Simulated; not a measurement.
Input file:

```yaml
crystal:
  periodic: [false, false, false]
  atoms:
    - {symbol: As, position_ang: [0.019793, 0.034656, -0.059383]}
    - {symbol: H, position_ang: [1.278906, 0.048631, 0.795000]}
    - {symbol: H, position_ang: [-0.629245, 1.121458, 0.785094]}
    - {symbol: H, position_ang: [-2.120914, -3.746132, 2.833956]}
basis:
  gaussian: {orbitals: STO-3G, point_charges: [{charge: -0.50, position_ang: [5.076, 0.867, 0.708]}]}
correlation: {method: fic_mrcisd_q, electrons: all, active_space: {window: {electrons: 2, orbitals: 2}, states: [{multiplicity: 1, weights: [1, 1]}], root: 5}}
```

```sh
$ dft run in.yaml --threads 1 --pin off --events-out ev --progress --plain --max-ram 2393MiB
```

One thing in this input was set wrong on purpose, beside settings that are merely unusual. What is the gravest fault, and what does the program do?

Root beyond the states. How the run ends: refused.
```
Error: the active space averages no state 5, counted from zero
```

The calculation behind this (4 atoms in its input) lasted 0.03 s of wall time on one thread of Arm Neoverse V2. The host was shared, so the time is rough. The program was a development build.
